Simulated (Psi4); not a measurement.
**B3LYP/aug-cc-pVDZ run of CH5BF− (SMILES [BH3-]CF)**

What is the vertical ionisation energy of CH5BF− at B3LYP/aug-cc-pVDZ? 

The results are computed with Psi4 1.11.

4 further runs of the same task are left out: 4 set aside as unsound or not needed.

## 1. Starting point

CH5BF− has 8 atoms, charge -1, and is taken as a singlet. As SMILES, `[BH3-]CF`. Geometry: relaxed at GFN2-xTB.

Bond lengths: B1–C2 1.647 Å, C2–F3 1.416 Å, B1–H4 1.217 Å, B1–H5 1.217 Å, B1–H6 1.226 Å, C2–H7 1.100 Å, C2–H8 1.101 Å. Some angles: B1–C2–F3 115.9°, B1–C2–H7 112.4°, B1–C2–H8 112.5°, F3–C2–H7 103.9°, F3–C2–H8 103.9°, C2–B1–H4 110.7°, C2–B1–H5 110.6°, C2–B1–H6 105.8°, H7–C2–H8 107.3°, H4–B1–H5 110.4°.

## 2. Energy and forces at B3LYP/aug-cc-pVDZ

The input, ch5bf.dat:

```
memory 1.6 GB

molecule geom {
  -1 1
  B     -0.551780     0.539550    -0.373100
  C      0.485140    -0.493460     0.382030
  F      1.540350    -1.002140    -0.412970
  H     -1.114370    -0.016270    -1.298200
  H      0.038640     1.528210    -0.767380
  H     -1.377000     0.863650     0.473950
  H      0.998440    -0.024140     1.234850
  H     -0.019400    -1.395390     0.760820
  units angstrom
  symmetry c1
  no_reorient
  no_com
}

set basis aug-cc-pVDZ
set puream true
set e_convergence 1e-09
set d_convergence 1e-08
set scf_type pk
set dft_radial_points 99
set dft_spherical_points 590

e, wfn = gradient("b3lyp", return_wfn=True)
oeprop(wfn, "WIBERG_LOWDIN_INDICES", "LOWDIN_CHARGES", "QUADRUPOLE")
```

Launch:

```console
$ psi4 -i ch5bf.dat -o ch5bf.out -n 1
```

ch5bf.out:

```text
Psi4 1.11 release

gradient() will perform analytic gradient computation.

   => Loading Basis Set <=

    Name: AUG-CC-PVDZ
    Role: ORBITAL
    Keyword: BASIS

         ---------------------------------------------------------
                                   SCF
                              RKS Reference
                        1 Threads,   1525 MiB Core
         ---------------------------------------------------------

  ==> Geometry <==

    Molecular point group: c1
    Full point group: C1

    Geometry (in Angstrom), charge = -1, multiplicity = 1:

       Center              X                  Y                   Z               Mass
    ------------   -----------------  -----------------  -----------------  -----------------
         B           -0.551780000000     0.539550000000    -0.373100000000    11.009305360000
         C            0.485140000000    -0.493460000000     0.382030000000    12.000000000000
         F            1.540350000000    -1.002140000000    -0.412970000000    18.998403162730
         H           -1.114370000000    -0.016270000000    -1.298200000000     1.007825032230
         H            0.038640000000     1.528210000000    -0.767380000000     1.007825032230
         H           -1.377000000000     0.863650000000     0.473950000000     1.007825032230
         H            0.998440000000    -0.024140000000     1.234850000000     1.007825032230
         H           -0.019400000000    -1.395390000000     0.760820000000     1.007825032230

  Running in c1 symmetry.

  Rotational constants: A =      1.13160  B =      0.19703  C =      0.18075 [cm^-1]
  Rotational constants: A =  33924.42230  B =   5906.72856  C =   5418.82381 [MHz]
  Nuclear repulsion =   69.147873280616494

  Charge       = -1
  Multiplicity = 1
  Electrons    = 26
  Nalpha       = 13
  Nbeta        = 13

  ==> Algorithm <==

  SCF Algorithm Type is PK.
  DIIS enabled.
  MOM disabled.
  Fractional occupation disabled.
  Guess Type is SAD.
  Energy threshold   = 1.00e-09
  Density threshold  = 1.00e-08
  Integral threshold = 1.00e-12

  ==> Primary Basis <==

  Basis Set: AUG-CC-PVDZ
    Blend: AUG-CC-PVDZ
    Number of shells: 52
    Number of basis functions: 114
    Number of Cartesian functions: 120
    Spherical Harmonics?: true
    Max angular momentum: 2

  ==> DFT Potential <==

   => LibXC <=

    Version 7.1.2

   => Composite Functional: B3LYP <=

    B3LYP Hyb-GGA Exchange-Correlation Functional

    Deriv               =              1
    GGA                 =           TRUE
    Meta                =          FALSE

    Exchange Hybrid     =           TRUE
    MP2 Hybrid          =          FALSE

   => Exchange Functionals <=

    0.0800   Slater exchange
    0.7200         Becke 88

   => Exact (HF) Exchange <=

    0.2000               HF

   => Correlation Functionals <=

    0.1900   Vosko, Wilk & Nusair (VWN5_RPA)
    0.8100   Lee, Yang & Parr

   => LibXC Density Thresholds  <==

    XC_HYB_GGA_XC_B3LYP:  1.00E-15

   => Molecular Quadrature <=

    Radial Scheme          =       TREUTLER
    Pruning Scheme         =           NONE
    Nuclear Scheme         =       TREUTLER

    Blocking Scheme        =         OCTREE
    BS radius alpha        =              1
    Pruning alpha          =              1
    Radial Points          =             99
    Spherical Points       =            590
    Total Points           =         448003
    Total Blocks           =           3174
    Max Points             =            256
    Max Functions          =            114
    Weights Tolerance      =       1.00E-15

  ==> Integral Setup <==

  Using in-core PK algorithm.
   Calculation information:
      Number of atoms:                   8
      Number of AO shells:              52
      Number of primitives:            110
      Number of atomic orbitals:       120
      Number of basis functions:       114

      Integral cutoff                 1.00e-12
      Number of threads:                 1

  Performing in-core PK
  Using 42974580 doubles for integral storage.
  We computed 949444 shell quartets total.
  Whereas there are 950131 unique shell quartets.

  ==> DiskJK: Disk-Based J/K Matrices <==

    J tasked:                  Yes
    K tasked:                  Yes
    wK tasked:                  No
    Memory [MiB]:             1029
    Schwarz Cutoff:          1E-12

  Cached 7.7% of DFT collocation blocks in 0.110 [GiB].

  Minimum eigenvalue in the overlap matrix is 5.4718636545E-05.
  Reciprocal condition number of the overlap matrix is 5.0118251613E-06.
    Using symmetric orthogonalization.

  ==> Pre-Iterations <==

  SCF Guess: Superposition of Atomic Densities via on-the-fly atomic UHF (no occupation information).

   -------------------------
    Irrep   Nso     Nmo
   -------------------------
     A        114     114
   -------------------------
    Total     114     114
   -------------------------

  ==> Iterations <==

                        Total Energy        Delta E     RMS |[F,P]|

   @RKS iter SAD:  -165.05715689907106   -1.65057e+02   0.00000e+00
   @RKS iter   1:  -165.42938935449413   -3.72232e-01   6.99778e-03 DIIS/ADIIS
   @RKS iter   2:  -163.74627460150319    1.68311e+00   1.26534e-02 DIIS/ADIIS
   @RKS iter   3:  -165.82765460960493   -2.08138e+00   1.64812e-03 DIIS/ADIIS
   @RKS iter   4:  -165.84394657961479   -1.62920e-02   8.46638e-04 DIIS/ADIIS
   @RKS iter   5:  -165.84935202897265   -5.40545e-03   2.54900e-04 DIIS/ADIIS
   @RKS iter   6:  -165.84962652083021   -2.74492e-04   1.12383e-04 DIIS/ADIIS
   @RKS iter   7:  -165.84968810695648   -6.15861e-05   1.94090e-05 DIIS
   @RKS iter   8:  -165.84969005345934   -1.94650e-06   2.03283e-06 DIIS
   @RKS iter   9:  -165.84969008534091   -3.18816e-08   5.21413e-07 DIIS
   @RKS iter  10:  -165.84969008778469   -2.44378e-09   6.75285e-08 DIIS
   @RKS iter  11:  -165.84969008782650   -4.18083e-11   1.17552e-08 DIIS
   @RKS iter  12:  -165.84969008782730   -7.95808e-13   1.40651e-09 DIIS
  Energy and wave function converged.

  ==> Post-Iterations <==

   Electrons on quadrature grid:
      Ntotal   =   26.0000013657 ; deviation = 1.366e-06

    Orbital Energies [Eh]
    ---------------------

    Doubly Occupied:

       1A    -24.490081     2A    -10.029281     3A     -6.465738
       4A     -0.987703     5A     -0.481490     6A     -0.294821
       7A     -0.279652     8A     -0.276180     9A     -0.207302
      10A     -0.150497    11A     -0.086202    12A     -0.075923
      13A     -0.075486

    Virtual:

      14A      0.118099    15A      0.131140    16A      0.132355
      17A      0.142698    18A      0.158945    19A      0.163020
      20A      0.183134    21A      0.198510    22A      0.201746
      23A      0.234237    24A      0.253079    25A      0.254595
      26A      0.263589    27A      0.319106    28A      0.322395
      29A      0.323585    30A      0.338315    31A      0.356457
      32A      0.372496    33A      0.385418    34A      0.388677
      35A      0.420061    36A      0.420565    37A      0.448236
      38A      0.475856    39A      0.480083    40A      0.490660
      41A      0.523585    42A      0.528150    43A      0.533544
      44A      0.548308    45A      0.561275    46A      0.570340
      47A      0.586321    48A      0.600254    49A      0.611693
      50A      0.629236    51A      0.660058    52A      0.669020
      53A      0.689922    54A      0.694067    55A      0.716209
      56A      0.752696    57A      0.755500    58A      0.765552
      59A      0.771136    60A      0.796364    61A      0.811595
      62A      0.845344    63A      0.894458    64A      0.928582
      65A      0.932742    66A      1.003091    67A      1.044723
      68A      1.079764    69A      1.134858    70A      1.221914
      71A      1.223179    72A      1.256280    73A      1.304114
      74A      1.322979    75A      1.370274    76A      1.403573
      77A      1.464229    78A      1.507773    79A      1.515861
      80A      1.599833    81A      1.656814    82A      1.683738
      83A      1.717090    84A      1.748403    85A      1.784289
      86A      1.822186    87A      1.829203    88A      1.852021
      89A      1.890605    90A      1.984674    91A      1.985341
      92A      2.036566    93A      2.068037    94A      2.073966
      95A      2.133928    96A      2.186656    97A      2.221031
      98A      2.269845    99A      2.416564   100A      2.427025
     101A      2.450559   102A      2.471226   103A      2.480483
     104A      2.573417   105A      2.618602   106A      2.684080
     107A      2.757416   108A      2.852940   109A      3.375722
     110A      4.752618   111A      4.756687   112A      4.830468
     113A      4.847554   114A      4.867124

    Final Occupation by Irrep:
              A
    DOCC [    13 ]
    NA   [    13 ]
    NB   [    13 ]

  @RKS Final Energy:  -165.84969008782730

   => Energetics <=

    Nuclear Repulsion Energy =             69.1478732806164942
    One-Electron Energy =                -369.3983670312788945
    Two-Electron Energy =                 152.2102526255749524
    DFT Exchange-Correlation Energy =     -17.8094489627398680
    Empirical Dispersion Energy =           0.0000000000000000
    VV10 Nonlocal Energy =                  0.0000000000000000
    Total Energy =                       -165.8496900878272982

Computation Completed

Properties will be evaluated at   0.000000,   0.000000,   0.000000 [a0]

Properties computed using the SCF density matrix

 Multipole Moments:

 ------------------------------------------------------------------------------------
     Multipole            Electronic (a.u.)      Nuclear  (a.u.)        Total (a.u.)
 ------------------------------------------------------------------------------------

 L = 1.  Multiply by 2.5417464519 to convert [e a0] to [Debye]
 Dipole X            :        -23.4968896           23.6998112            0.2029216
 Dipole Y            :         15.2664166          -15.7342566           -0.4678400
 Dipole Z            :          6.3690739           -5.4537685            0.9153054
 Magnitude           :                                                    1.0477764

 ------------------------------------------------------------------------------------

	total time  =         19 seconds =       0.32 minutes

         ------------------------------------------------------------
                                   SCF GRAD
         ------------------------------------------------------------

  ==> Geometry <==

    Molecular point group: c1
    Full point group: C1

    Geometry (in Angstrom), charge = -1, multiplicity = 1:

       Center              X                  Y                   Z               Mass
    ------------   -----------------  -----------------  -----------------  -----------------
         B           -0.551780000000     0.539550000000    -0.373100000000    11.009305360000
         C            0.485140000000    -0.493460000000     0.382030000000    12.000000000000
         F            1.540350000000    -1.002140000000    -0.412970000000    18.998403162730
         H           -1.114370000000    -0.016270000000    -1.298200000000     1.007825032230
         H            0.038640000000     1.528210000000    -0.767380000000     1.007825032230
         H           -1.377000000000     0.863650000000     0.473950000000     1.007825032230
         H            0.998440000000    -0.024140000000     1.234850000000     1.007825032230
         H           -0.019400000000    -1.395390000000     0.760820000000     1.007825032230

  Nuclear repulsion =   69.147873280616494

  ==> Basis Set <==

  Basis Set: AUG-CC-PVDZ
    Blend: AUG-CC-PVDZ
    Number of shells: 52
    Number of basis functions: 114
    Number of Cartesian functions: 120
    Spherical Harmonics?: true
    Max angular momentum: 2

  ==> DirectJKGrad: Integral-Direct SCF Gradients <==

    Gradient:                    1
    J tasked:                  Yes
    K tasked:                  Yes
    wK tasked:                  No
    Integrals threads:           1
    Schwarz Cutoff:          1E-12

  ==> DFT Potential <==

   => LibXC <=

    Version 7.1.2

   => Composite Functional: B3LYP <=

    B3LYP Hyb-GGA Exchange-Correlation Functional

    Deriv               =              1
    GGA                 =           TRUE
    Meta                =          FALSE

    Exchange Hybrid     =           TRUE
    MP2 Hybrid          =          FALSE

   => Exchange Functionals <=

    0.0800   Slater exchange
    0.7200         Becke 88

   => Exact (HF) Exchange <=

    0.2000               HF

   => Correlation Functionals <=

    0.1900   Vosko, Wilk & Nusair (VWN5_RPA)
    0.8100   Lee, Yang & Parr

   => LibXC Density Thresholds  <==

    XC_HYB_GGA_XC_B3LYP:  1.00E-15

   => Molecular Quadrature <=

    Radial Scheme          =       TREUTLER
    Pruning Scheme         =           NONE
    Nuclear Scheme         =       TREUTLER

    Blocking Scheme        =         OCTREE
    BS radius alpha        =              1
    Pruning alpha          =              1
    Radial Points          =             99
    Spherical Points       =            590
    Total Points           =         448003
    Total Blocks           =           3174
    Max Points             =            256
    Max Functions          =            114
    Weights Tolerance      =       1.00E-15

  -Total Gradient:
     Atom            X                  Y                   Z
    ------   -----------------  -----------------  -----------------
       1       -0.010361048708     0.010016630297    -0.006459254943
       2        0.020136377936    -0.012502524379    -0.007000026646
       3       -0.018231763148     0.007789416246     0.016654218484
       4        0.004896594728     0.004479943722     0.007487388452
       5       -0.004598280366    -0.008278731736     0.003025678463
       6        0.005544024030    -0.002204977953    -0.005707706708
       7       -0.000810479875    -0.002426165395    -0.005020758718
       8        0.003439085486     0.003118021519    -0.002986664745

	total time  =          6 seconds =       0.10 minutes

Properties will be evaluated at   0.000000,   0.000000,   0.000000 [a0]
OEProp: No title given, name of density matrix used for the following properties is 'SCF density'

 Multipole Moments:

 ------------------------------------------------------------------------------------
     Multipole            Electronic (a.u.)      Nuclear  (a.u.)        Total (a.u.)
 ------------------------------------------------------------------------------------

 L = 1.  Multiply by 2.5417464519 to convert [e a0] to [Debye]
 Dipole X            :        -23.4968896           23.6998112            0.2029216
 Dipole Y            :         15.2664166          -15.7342566           -0.4678400
 Dipole Z            :          6.3690739           -5.4537685            0.9153054
 Magnitude           :                                                    1.0477764

 L = 2.  Multiply by 1.3450342976 to convert [e a0^2] to [Debye ang]
 Quadrupole XX       :       -125.1516837          101.5085005          -23.6431831
 Quadrupole XY       :         67.1400389          -64.0179854            3.1220535
 Quadrupole XZ       :          5.8618569           -5.7177501            0.1441067
 Quadrupole YY       :        -82.4476202           60.6524888          -21.7951314
 Quadrupole YZ       :          1.1684418           -0.8808564            0.2875854
 Quadrupole ZZ       :        -48.0479488           27.5297782          -20.5181705
 Traceless XX        :        -39.9359328           38.2782447           -1.6576881
 Traceless YY        :          2.7681307           -2.5777671            0.1903636
 Traceless ZZ        :         37.1678021          -35.7004776            1.4673245

 ------------------------------------------------------------------------------------
  Lowdin Charges: (a.u.)
   Center  Symbol    Alpha    Beta     Spin     Total
       1     B     2.65107  2.65107  0.00000 -0.30213
       2     C     3.09083  3.09083  0.00000 -0.18166
       3     F     4.52303  4.52303  0.00000 -0.04607
       4     H     0.55240  0.55240  0.00000 -0.10480
       5     H     0.55230  0.55230  0.00000 -0.10460
       6     H     0.54776  0.54776  0.00000 -0.09552
       7     H     0.54136  0.54136  0.00000 -0.08272
       8     H     0.54125  0.54125  0.00000 -0.08250

  Total alpha = 13.00000, Total beta = 13.00000, Total charge = -1.00000

  Wiberg Bond Indices using Orthogonal Lowdin Orbitals:

  Irrep: 1 Size: 8 x 8

                 1                   2                   3                   4                   5

    1     0.00000000000000     1.15394834353355     0.17504687001471     0.87310364905155     0.87285133485580
    2     1.15394834353355     0.00000000000000     1.68754452433493     0.20497059499710     0.20502623392127
    3     0.17504687001471     1.68754452433493     0.00000000000000     0.01651919235136     0.01662353524713
    4     0.87310364905155     0.20497059499710     0.01651919235136     0.00000000000000     0.17091067264937
    5     0.87285133485580     0.20502623392127     0.01662353524713     0.17091067264937     0.00000000000000
    6     0.85739791038716     0.21533262978223     0.01966672146682     0.16711731860660     0.16695516441592
    7     0.18819472079394     0.93686056643318     0.16037423017167     0.01953861976258     0.02078289672651
    8     0.18795204991865     0.93675830045781     0.16042105761354     0.02076806662203     0.01951891473070

                 6                   7                   8

    1     0.85739791038716     0.18819472079394     0.18795204991865
    2     0.21533262978223     0.93686056643318     0.93675830045781
    3     0.01966672146682     0.16037423017167     0.16042105761354
    4     0.16711731860660     0.01953861976258     0.02076806662203
    5     0.16695516441592     0.02078289672651     0.01951891473070
    6     0.00000000000000     0.02242772436647     0.02228386070248
    7     0.02242772436647     0.00000000000000     0.17510936343764
    8     0.02228386070248     0.17510936343764     0.00000000000000

  Atomic Valences:

 #  #
 Irrep: 1
      1:    4.308494878555360
      2:    5.340441193460069
      3:    2.236196131200165
      4:    1.472928114040596
      5:    1.472668752546701
      6:    1.471181329727672
      7:    1.523288121691988
      8:    1.522811613482846

    Psi4 run time: 0:00:25.44
```

It took 26 s on 1 thread of Intel Xeon 6975P-C (Granite Rapids), shared host; peak memory 0.68 GiB.

(Part 1 of 2 ends here.)
